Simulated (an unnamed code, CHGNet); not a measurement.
For chalcopyrite CdSnP2, the machine-learned potential CHGNet 0.3.0 (trained on PBE and PBE+U data) gives:

lattice parameter a: 5.985 Å
lattice parameter c: 11.799 Å

Task: What does r²SCAN+rVV10 (PAW; the unnamed code) give for the same quantities?

Result: 
- lattice constant a: 5.910 Å (decreases by 1.3 %)
- lattice parameter c: 11.554 Å (drops by 2.1 %)

Changes are worked out from the printed values.

Unless a cell is named, each level is at its own relaxed cell (CHGNet 0.3.0 26.41, r²SCAN+rVV10 25.22 Å³/atom).

Caveats: the relaxation could not lower the start's symmetry, so the cell can be a saddle point above a distorted one (CHGNet 0.3.0, r²SCAN+rVV10). The unnamed code's density-functional and Hartree–Fock values are scalar-relativistic unless marked +SOC, with PAW data made under PBE.
